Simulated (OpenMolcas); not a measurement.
# CH4N2O (urea), step by step

Aim: a single-point energy (HF/ANO-S-VDZP), then a single-point energy (CASSCF(8,8)/ANO-S-VDZP), then a single-point energy (CASPT2(8,8)/ANO-S-VDZP) of CH4N2O (urea). 

The calculation is run with OpenMolcas 26.06.

### Step 1. The system as given

The species is CH4N2O (8 atoms), meant as a singlet with charge 0. SMILES: `NC(N)=O`. The coordinates come from a GFN2-xTB relaxation. This is one conformer, not always the lowest.

Bond lengths: N1–C2 1.373 Å, C2–N3 1.372 Å, C2–O4 1.208 Å, N1–H5 1.006 Å, N1–H6 1.006 Å, N3–H7 1.006 Å, N3–H8 1.005 Å. Angles: N1–C2–N3 114.1°, N1–C2–O4 123.0°, N3–C2–O4 122.9°, C2–N1–H5 115.5°, C2–N1–H6 119.8°, C2–N3–H7 115.7°, C2–N3–H8 119.9°, H5–N1–H6 116.2°, H7–N3–H8 116.4°.

### Step 2. A single-point energy at HF/ANO-S-VDZP (RICD fitting) (run 1)

step1.inp

```
&GATEWAY
  Coord
  8
  bohr
  N     -0.22119244     2.15867195    -0.45493267
  C     -0.47490707    -0.40372109    -0.76815477
  N      0.63506136    -1.81336229     1.10433705
  O     -1.57805359    -1.33690564    -2.53635261
  H     -1.33456238     3.23173403    -1.56233107
  H      0.18857577     2.86533503     1.26095755
  H      0.82473317    -3.66931901     0.73831600
  H      1.96034519    -1.03243297     2.21816053
  Basis
  ANO-S-VDZP
  Group
  NoSym
  RICD

&SEWARD

&SCF
  PrOrbitals
  0
```

On the command line:

```console
$ export MOLCAS_MEM=1860
$ pymolcas step1.inp > step1.log
```

The program printed:

```text
--- Start Module: gateway ---
[...]
--- Stop Module: gateway /rc=_RC_ALL_IS_WELL_ ---
--- Start Module: seward ---
[...]
      Basis functions           76
--- Stop Module: seward /rc=_RC_ALL_IS_WELL_ ---
[...]
--- Start Module: scf ---
[...]
       Convergence after  12 Iterations
[...]
::    Total SCF energy                               -224.0436197028
[...]
      Total spin, S                                     0.0000000000
[...]
      Total electronic charge=   32.000000
      Total            charge=   -0.000000
[...]
      Dipole Moment (debye):
      Origin of the operator (angstrom)=   -0.2071   -0.1762   -0.3351
                   X=  2.1444E+00               Y=  1.8246E+00               Z=  3.4834E+00           Total=  4.4790E+00
      Quadrupole Moment (debye*angstrom):
[...]
--- Stop Module: scf /rc=_RC_ALL_IS_WELL_ ---
[...]
```

It took 3.3 s on 1 thread of Arm Neoverse V1, shared host; peak memory 0.083 GiB.

### Step 3. A single-point energy at CASSCF(8,8)/ANO-S-VDZP (RICD fitting) (run 2)

step2.input

```
&GATEWAY
  Coord
  8
  bohr
  N     -0.22119244     2.15867195    -0.45493267
  C     -0.47490707    -0.40372109    -0.76815477
  N      0.63506136    -1.81336229     1.10433705
  O     -1.57805359    -1.33690564    -2.53635261
  H     -1.33456238     3.23173403    -1.56233107
  H      0.18857577     2.86533503     1.26095755
  H      0.82473317    -3.66931901     0.73831600
  H      1.96034519    -1.03243297     2.21816053
  Basis=ANO-S-VDZP
  Group=NoSym
  RICD

&SEWARD

&RASSCF
  FileOrb=$CurrDir/step1.ScfOrb
  Spin=1
  Nactel=8 0 0
  Inactive=12
  Ras2=8
  OrbListing=Nothing
  OrbAppear=Compact
```

On the command line:

```console
$ export MOLCAS_MEM=1860
$ pymolcas step2.input > step2.log
```

The program printed:

```text
--- Start Module: gateway ---
[...]
--- Stop Module: gateway /rc=_RC_ALL_IS_WELL_ ---
--- Start Module: seward ---
[...]
      Basis functions           76
--- Stop Module: seward /rc=_RC_ALL_IS_WELL_ ---
[...]
--- Start Module: rasscf ---
[...]
      Number of active orbitals                  8
[...]
      Spin quantum number                      0.0
[...]
      Active orbitals                            8
[...]
      Number of CSFs                          1764
[...]
      Number of root(s) required                 1
[...]
      Convergence after 64 iterations
[...]
      printout of CI-coefficients larger than  0.05 for root  1
      energy=    -224.134106
      conf/sym  11111111     Coeff  Weight
             1  22220000  -0.97727 0.95505
            23  22200020   0.11687 0.01366
            42  2u2d0ud0   0.07075 0.00501
            90  20220200   0.05884 0.00346
           126  2u2u0dd0  -0.06496 0.00422
      Natural orbitals and occupation numbers for root  1
      sym 1:   1.984307   1.979386   1.987030   1.957811   0.013196   0.021052   0.045027   0.012191
      ************************************************************************************************************************
      *                                                    Final results                                                     *
[...]
::    RASSCF root number  1 Total energy:   -224.13410597
[...]
      Total electronic charge=   32.000000
      Total            charge=   -0.000000
[...]
      Dipole Moment (debye):
      Origin of the operator (angstrom)=   -0.2071   -0.1762   -0.3351
                   X=  1.8576E+00               Y=  1.6006E+00               Z=  3.0559E+00           Total=  3.9181E+00
      Quadrupole Moment (debye*angstrom):
[...]
--- Stop Module: rasscf /rc=_RC_ALL_IS_WELL_ ---
[...]
```

Run time: 13 s. Hardware: 1 thread of Arm Neoverse V1, shared host; peak memory 0.083 GiB.

### Step 4. The energy at CASPT2(8,8)/ANO-S-VDZP (RICD fitting, ipea shift 0.25 Eh, pt2 variant SS) (run 3)

step3.input

```
* CH4N2O CASPT2
>>> EXPORT MOLCAS_PRINT=2
&GATEWAY
Coord
8
bohr
N     -0.22119244     2.15867195    -0.45493267
C     -0.47490707    -0.40372109    -0.76815477
N      0.63506136    -1.81336229     1.10433705
O     -1.57805359    -1.33690564    -2.53635261
H     -1.33456238     3.23173403    -1.56233107
H      0.18857577     2.86533503     1.26095755
H      0.82473317    -3.66931901     0.73831600
H      1.96034519    -1.03243297     2.21816053
Basis=ANO-S-VDZP
Group=NoSym
RICD
&SEWARD
&RASSCF
FileOrb=$CurrDir/step2.RasOrb
Spin=1
Nactel=8 0 0
Inactive=12
Ras2=8
OrbListing=Nothing
OrbAppear=Compact
&CASPT2
Imaginary=0.2
```

On the command line:

```console
$ export MOLCAS_MEM=1860
$ pymolcas step3.input > step3.log
```

The program printed:

```text
--- Start Module: gateway ---
[...]
--- Stop Module: gateway /rc=_RC_ALL_IS_WELL_ ---
[...]
      Basis functions           76
[...]
      Number of active orbitals                  8
[...]
      Spin quantum number                      0.0
[...]
      Active orbitals                            8
[...]
      Number of CSFs                          1764
[...]
      Number of root(s) required                 1
[...]
      Convergence after  5 iterations
[...]
      printout of CI-coefficients larger than  0.05 for root  1
      energy=    -224.134106
      conf/sym  11111111     Coeff  Weight
             1  22220000  -0.97727 0.95505
            23  22200020   0.11687 0.01366
            42  2u2d0ud0   0.07075 0.00501
            90  20220200   0.05884 0.00346
           126  2u2u0dd0  -0.06497 0.00422
      Natural orbitals and occupation numbers for root  1
      sym 1:   1.984308   1.979385   1.987030   1.957811   0.013196   0.021053   0.045027   0.012191
      ************************************************************************************************************************
      *                                                    Final results                                                     *
[...]
::    RASSCF root number  1 Total energy:   -224.13410597
[...]
      Total electronic charge=   32.000000
      Total            charge=   -0.000000
[...]
      Dipole Moment (debye):
      Origin of the operator (angstrom)=   -0.2071   -0.1762   -0.3351
                   X=  1.8576E+00               Y=  1.6006E+00               Z=  3.0559E+00           Total=  3.9181E+00
      Quadrupole Moment (debye*angstrom):
[...]
      E2 (Variational):          -0.5414756636
      Total energy:            -224.6755816309
[...]
      Reference weight:           0.86019
[...]
::    CASPT2 Root  1     Total energy:   -224.67558163
[...]
```

Wall time 6.6 s (1 thread of Arm Neoverse V1, shared host); peak memory 0.083 GiB.

### Step 5. Results

```
                                                     quantity          value
                           run 1, HF/ANO-S-VDZP: total energy  -224.04362 Eh
                          run 1, HF/ANO-S-VDZP: dipole moment         4.48 D
                            run 1, HF/ANO-S-VDZP: HOMO energy      -11.53 eV
                            run 1, HF/ANO-S-VDZP: LUMO energy        2.72 eV
                          run 1, HF/ANO-S-VDZP: HOMO–LUMO gap       14.26 eV
                  run 2, CASSCF(8,8)/ANO-S-VDZP: total energy  -224.13411 Eh
run 2, CASSCF(8,8)/ANO-S-VDZP: dipole moment (CASSCF density)         3.92 D
                  run 3, CASPT2(8,8)/ANO-S-VDZP: total energy  -224.67558 Eh
run 3, CASPT2(8,8)/ANO-S-VDZP: dipole moment (CASSCF density)         3.92 D
```

Mulliken charges (run 1, HF/ANO-S-VDZP) run from -0.47 on O4 to +0.34 on C2. Mulliken charges (run 3, CASPT2(8,8)/ANO-S-VDZP) of the CASSCF density run from -0.40 on O4 to +0.30 on C2.
